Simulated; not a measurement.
Compare A (`CC(C)C#N`) with its isomer B (`C#CCCN`).

Calculated with an electronic-structure code (gas phase, PBE0-D4/def2-TZVP geometries, no zero-point term in ΔE). CBS: MP2 limit from def2 TZ/QZ plus the TZ coupled-cluster correction, frozen cores. DFT in def2-TZVPP. B3LYP here is the variant with VWN-RPA as its local correlation; programs differ in this. Each species was taken in one conformer, which may not be the lowest.

(1) Which isomer does CCSD(T)/CBS put lower? Give the gap. (An estimate is asked.)

(2) Give E(B) − E(A) in kJ/mol with MP2/def2-TZVPP, B3LYP-D4, HF/def2-TZVPP, r2SCAN-D4, CCSD(T)/def2-TZVPP, CCSD/def2-TZVPP, B3LYP. (Best estimate.)

Largest T1 diagnostic: 0.011.

Results:

(1) The calculation gave: A, by 168.8 kJ/mol.

(2) Computed: MP2/def2-TZVPP 180.5, B3LYP-D4 169.5, HF/def2-TZVPP 180.8, r2SCAN-D4 172.4, CCSD(T)/def2-TZVPP 178.5, CCSD/def2-TZVPP 178.1, B3LYP 167.6. None reverses the order clearly.

Wall-clock times of runs on species here: CCSD(T)/def2-TZVPP single point (2 runs), 67 s to 3.6 min each. They ran on 4 threads of Arm Neoverse N1 or Intel Xeon Platinum 8488C. Shared hosts; development build.
